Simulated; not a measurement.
Born–Oppenheimer molecular dynamics of C₂HClFN (6 atoms, charge 0, multiplicity 1). It goes on from the last frame of an earlier run, with new velocities.

Method: UKS CAM-B3LYP/STO-3G.

```yaml
ensemble: NVE (velocity Verlet)
time_step: 2.5 fs
steps_asked: 40
starting_velocities_drawn_for: 1500 K
seed: 289998
```

First frame:

```xyz
6
Properties=species:S:1:pos:R:3
F 0.120 0.170 2.082
C -0.106 0.268 0.785
C -0.649 0.073 -0.416
Cl -1.739 -0.854 -1.394
N 0.744 0.523 -0.476
H 1.341 -0.348 -0.626
```

Problem. How far do the bonds stretch over the last three quarters of this one trajectory? (Pairs bonded in most of those frames.)

Solution. 
```
  bond  mean (Å)  spread (Å)  shortest  longest
 F1–C2     1.341       0.037      1.27     1.42
 C2–C3     1.315       0.027      1.27     1.37
 C2–N5     1.577       0.060      1.49     1.69
C3–Cl4     1.769       0.040      1.69     1.84
 C3–N5     1.575       0.057      1.45     1.65
 N5–H6     1.098       0.041      1.03     1.16
```

Mean temperature of the second half: 1040 K. The conserved energy wandered by up to 7.0 meV per atom (net -1.2 meV per atom), which is poor conservation. A step of 2.5 fs is long for free X–H stretches (periods near 10 fs) and can bias their spread and the temperature. A run of 0.1 ps of so small a system gives no equilibrium averages. Limits of this set-up: minimal basis.

Time of the run: 81 s on 1 thread of Arm Neoverse V2, with other jobs on the host, peak memory 0.12 GiB.
